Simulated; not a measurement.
Program: an electronic-structure code.

Input file:

```yaml
crystal:
  periodic: [false, false, false]
  atoms:
    - { symbol: C, position_ang: [-1.029284, -1.71829, 0.433692] }
    - { symbol: C, position_ang: [-0.001711, -0.577301, 0.516038] }
    - { symbol: C, position_ang: [1.102064, -0.440904, -0.543498] }
    - { symbol: C, position_ang: [-0.039498, 0.585413, -0.492913] }
    - { symbol: C, position_ang: [0.226374, 2.028854, -0.034511] }
    - { symbol: H, position_ang: [-1.959538, -1.447235, 0.970132] }
    - { symbol: H, position_ang: [-0.626059, -2.643307, 0.890568] }
    - { symbol: H, position_ang: [-1.286789, -1.935554, -0.619797] }
    - { symbol: H, position_ang: [0.293756, -0.302576, 1.544013] }
    - { symbol: H, position_ang: [2.100273, -0.121541, -0.207264] }
    - { symbol: H, position_ang: [1.111132, -1.159939, -1.376871] }
    - { symbol: H, position_ang: [-0.793381, 0.492184, -1.294319] }
    - { symbol: H, position_ang: [-0.701962, 2.495672, 0.348918] }
    - { symbol: H, position_ang: [0.598816, 2.645268, -0.876008] }
    - { symbol: H, position_ang: [0.984008, 2.048555, 0.771119] }
basis:
  gaussian: { orbitals: STO-3G }
hamiltonian:
  xc: pbe
  dispersion: d4
md:
  timestep: 0.5
  n_steps: 25
  ensemble: nvt_langevin
  temperature: 1000.0
  initial_velocities: maxwell_boltzmann
  seed: 663373
  friction: 0.05
  masses: [{ species: C, mass: 0.0 }]
```

Launched with:

```bash
$ dft run input.yaml --threads 1 --pin off --max-ram 2048MiB --backend cpu --events-out ev --progress --plain --runs-dir out
```

Q: What does the program answer?

A: The input was rejected before any iteration.

```
Error: invalid value for `md.masses[].mass`: must be finite and > 0; got 0 u
```

Cost: the PBE-D4/STO-3G dynamics run behind this (15 atoms in its input) lasted 0.03 s of wall time on one thread of Arm Neoverse V1. The host was shared, and the program was a development build.
